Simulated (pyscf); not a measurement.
5 gas-phase steps of one pattern: addition across a multiple bond or ene-type step on the singlet surface, H–H broken and Ge–H + H–Se or Ge–H + H–Te or H–S + H–Si or H–Se + H–Si formed. Structures and frequencies: ωB97X-D3(BJ)/def2-SVP in PySCF. Electronic energies in kcal/mol, from the separated reactants; ΔE‡ and ΔE at ωB97M-D3(BJ)/def2-TZVP. Rows were drawn at random from the steps of this pattern with a verified saddle, stable references and no exit in the data more than 5 kcal/mol lower.

| row | step | ΔE | ΔE‡ |
|---|---|---|---|
| 1 | H₂Si=S (SMILES [SiH2]=S) + H₂ (SMILES [H][H]) -> H₃Si–SH (SMILES [SiH3]S) | -32.6 | 21.7 |
| 2 | S=SiH–Cl (SMILES S=[SiH]Cl) + H₂ (SMILES [H][H]) → HS–SiH₂–Cl (SMILES S[SiH2]Cl) | -30.7 | 22.0 |
| 3 | H₂Si=Se (SMILES [SiH2]=[Se]) + H₂ (SMILES [H][H]) → H₃Si–SeH (SMILES [SiH3][SeH]) | -29.5 | 21.5 |
| 4 | H₂Ge=Se (SMILES [GeH2]=[Se]) + H₂ (SMILES [H][H]) → H₃Ge–SeH (SMILES [GeH3][SeH]) | -28.6 | ? |
| 5 | H₂Ge=Te (SMILES [GeH2]=[Te]) + H₂ (SMILES [H][H]) → H₃Ge–TeH (SMILES [GeH3][TeH]) | -24.7 | 28.3 |

Task: From a straight line through the complete rows, estimate the missing barrier and say how far the line can be trusted.

Result: Over the 4 complete rows the means are -29.4 (ΔE) and 23.4 (ΔE‡); least squares gives b = 0.90 and a = 49.8 kcal/mol, with residuals of 1.1 kcal/mol (root mean square; largest 1.7, row 3). For row 4: 49.8 + 0.90 × (-28.6) = 24.1 kcal/mol. The computed barrier is 28.1 kcal/mol, 4.0 over the line. The miss is well beyond the residuals of the fit. The slope rests almost wholly on row 5, the only complete row with germanium, while the three silicon rows have nearly equal barriers, so small residuals on four rows don't make the line trustworthy for row 4. Each barrier is that of the saddle found. Elements up to Kr have no core potential and no relativistic terms here. Elements past Kr carry the def2 core potentials, without spin-orbit coupling.
